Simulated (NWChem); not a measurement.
A series in which one site is exchanged, each optimised at PBE0/def2-SVP with NWChem, gas phase unless a solvent is named. Some are not confirmed as minima by frequencies. def2 effective core potentials on Hf; no spin-orbit coupling.

A: FC(F)F (CHF$_{3}$; site = C)
B: [F][GeH]([F])[F] (GeHF$_{3}$; site = Ge)
C: [F][TiH]([F])[F] (TiHF3; site = Ti)
D: [HfH]([F])([F])[F] (HfHF$_{3}$; site = Hf)

```
quantity                                              A     B     C     D
----------------------------------------------------  -  ----  ----  ----
dipole (D), PBE0/def2-SVP                             ?  2.46  0.11  0.06
static polarisability, B3LYP/def2-SVPD (bohr³)        ?  28.5  35.5  39.3
lowest singlet excitation, B3LYP/def2-SVPD, TDA (eV)  ?  9.17  4.25  6.09
```

Q: Fill in the missing entries.

A: 
- dipole (D), PBE0/def2-SVP, A: 1.50
- static polarisability, B3LYP/def2-SVPD (bohr³), A: 18.5
- lowest singlet excitation, B3LYP/def2-SVPD, TDA (eV), A: 10.69
